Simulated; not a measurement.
# How far each method lies from UCCSDT(Q) for BGe⁻, quintet

Geometry: that of the BGe⁻, triplet, kept fixed. The triplet lies 1.9 eV lower here.

```tsv
atom	x (Å)	y (Å)	z (Å)
Ge	0.0000	0.0000	0.0000
B	0.0000	0.0000	1.9158
```

Basis aug-cc-pVDZ. Correlated methods freeze the noble-gas cores and the filled d shells of p-block atoms, which leaves 8 electrons in 44 orbitals. Prefix R: restricted or restricted open-shell reference; prefix U: unrestricted. Active spaces: valence = (8e, 8o) chosen from the atoms' valence shells. No spin–orbit coupling is included, and no scalar relativity. This anion state lies near or above the neutral species, so the extra electron is weakly bound or unbound and the energies hang on the diffuse functions.

Full CI isn't at hand for all of this; UCCSDT(Q) serves as the reference, and is uncertain by the last step of the cluster series or more. The frozen core follows each run's orbitals, which can shift R against U totals by a few meV for light atoms and by up to 0.1 eV past Ca.

- UHF ⟨S²⟩: 6.016
- T1 diagnostic (RCCSD): 0.0452
- largest doubles amplitude (RCCSD): 0.064
- T1 diagnostic (UCCSD): 0.0449

```tsv
level	E − E(UHF) (eV)
UMP2	-2.9923
UCCSD	-3.7900
UCCSD(T)	-3.9740
```

Q: Estimate how far UCCSDT(Q) in aug-cc-pVDZ lies from UCCSD(T). The table doesn't fix it; the size of (T) and the diagnostics are the guide.

A: UCCSDT(Q) in aug-cc-pVDZ lies 59 meV below UCCSD(T), which is 32 % of the (T) step (-184 meV). T1 is raised, and the rest is a large part of (T). The miss exceeds 1 kcal/mol.

The other levels:

| level | E − E(UCCSDT(Q)) (meV) | wall time |
| --- | --- | --- |
| UCCSDT | 14 | – |

Run but not shown, since their state, orbitals or frozen core can't be matched to the reference's or they repeat it: RHF, RMP2, CISD, RCCSD, RCCSD(T), BCCD(T), RCCSDT, RCCSDT(Q), CASSCF (valence space), NEVPT2 (valence space), MRCISD (valence space), MRCISD+Q (valence space).

Natural occupations of CASSCF (valence space) about the gap: 1.984 1.948 1.007 1.002 0.999 0.988 0.045 0.026; effectively unpaired electrons, Σ n²(2−n)², 4.02.
